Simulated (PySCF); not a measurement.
Results of MP2 in PySCF (GTH pseudopotentials, Gaussian basis) for zinc-blende MgTe (metastable phase).

The cell has the measured lattice parameters. Conventional cell: a = 6.4200 Å, b = 6.4200 Å, c = 6.4200 Å, α = 90.00°, β = 90.00°, γ = 90.00°.

The correlation energy at a fixed k mesh 2×2×2:

```tsv
basis	value (eV/atom)
DZ	-1.7737
TZ	-2.3866
QZ	-2.6958
```

### Question
Taking the value to converge with the cardinal number X as X^(−3), extrapolate from the last two rows.

### Answer
With y = y∞ + c/w and weights w = 27 and 64 for the last two rows, y∞ = (w2 y2 − w1 y1)/(w2 − w1) = (64 × -2.6958 − 27 × -2.3866)/37 = -2.9214 eV/atom, which lies 0.2256 beyond the last row. Successive pairs of rows give -2.6447, -2.9214. These two limits differ already in the first decimal, so the bases don't yet follow the assumed law closely and the extrapolated value is only a rough estimate.

The other settings are not extrapolated, so this is the limit in one setting alone.
